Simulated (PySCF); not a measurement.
Two species compared at the same levels of theory.

First species: C4H12NPS.
InChI=1S/C4H12NPS/c1-5(2)4-6(3)7/h6H,4H2,1-3H3

Second species: cyclopropenone, C₃H₂O.
SMILES: `O=c1cc1`

Levels: B3LYP/def2-SVPD for dipole moment, HOMO energy, LUMO energy, HOMO–LUMO gap, static isotropic polarisability and electronic spatial extent ⟨r²⟩ about the centre of nuclear charge; TDDFT B3LYP/def2-SVPD for lowest singlet excitation; TDA B3LYP/def2-SVPD for lowest triplet excitation (Tamm–Dancoff); GFN2-xTB for rotational constant A and rotational constant C. Geometries: GFN2-xTB. Each species is one conformer at its optimised geometry, gas phase, non-relativistic unless stated. Electronic properties by PySCF.

Dipoles, sizes and rotational constants follow the conformer. The torsions of the flexible species, by atom-mapped SMILES:
- `[CH3:1][N:2]([CH3:3])[CH2:4][P@H:5]([CH3:6])=[S:7]`: C1–N2–C4–P5 -89°, N2–C4–P5–C6 -59°

**Question.** Which of the two has the higher LUMO energy, and by how much?

**Answer.** The first: 0.03 eV against -1.57 eV, a difference of 1.60 eV.

**Question.** Which of the two has the higher ⟨r²⟩, and by how much?

**Answer.** The first: 1477 bohr² against 210 bohr², a difference of 1267 bohr².

**Question.** Which has the higher HOMO energy?

**Answer.** The first: -6.10 eV against -6.86 eV, a difference of 0.76 eV.

**Question.** Which has the higher dipole moment?

**Answer.** The first: 5.22 D against 4.27 D, a difference of 0.95 D.

**Question.** Which of the two has the higher rotational constant A, and by how much?

**Answer.** The second: 32.104 GHz against 3.361 GHz, a difference of 28.743 GHz.

**Question.** Which has the higher S1 energy?

**Answer.** The first: 5.35 eV against 4.00 eV, a difference of 1.35 eV.

**Question.** Which of the two has the higher HOMO–LUMO gap, and by how much?

**Answer.** The first: 6.13 eV against 5.29 eV, a difference of 0.84 eV.

**Question.** Which of the two has the higher T1 energy, and by how much?

**Answer.** The first: 5.17 eV against 3.60 eV, a difference of 1.57 eV.

On the first: The dipole matches unit charges of opposite sign 1.09 Å apart (1 e·Å = 4.8032 D). The vertical singlet–triplet gap S1 − T1 is 0.18 eV (TDDFT singlet less Tamm–Dancoff triplet; S1: HOMO→LUMO, weight 0.84; T1: HOMO→LUMO, weight 0.35, beside HOMO−1→LUMO, weight 0.19).

On the second: The polarisability is 5.13 Å³ as a volume (1 au = 0.148185 Å³), or 1.24 au for each of the 28 electrons. The 8 singlets span 4.00 to 8.13 eV, and their oscillator strengths add up to 0.10.

Timing: of two timed runs behind this (TDDFT B3LYP/def2-SVPD; inputs of 6 to 19 atoms), the shorter needed 2.8 s of wall time and the longer 2.5 min, on one thread (processor not recorded).
